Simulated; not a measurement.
Molecule: AlH, net charge 0, singlet state. 
Coordinates optimised at B3LYP-D3(BJ)/def2-TZVP:
```xyz
2

Al     0.0000     0.0000    -0.1187
H      0.0000     0.0000     1.5432
```
Charge 0, spin multiplicity 1.

Wanted: vertical ionisation energy (to the doublet state of charge +1; each state is the SCF solution reached for its spin; for the singlet the Hartree-Fock reference is unstable and T1 is 0.014), in eV. Valence correlation only, unless marked. Open shells are spin-unrestricted. Spin-orbit coupling is left out. No relativistic terms. CBS(X,Y): correlation extrapolated as X^-3; Hartree-Fock from the larger set.

| level | program | vertical ionisation energy (eV) |
|---|---|---|
| PBE/def2-TZVPD | unnamed code | 8.13 |

Task: Predict the CCSD(T)/CBS(aug-cc-pV(T+d)Z,aug-cc-pV(Q+d)Z) result.

Result: 8.30 eV
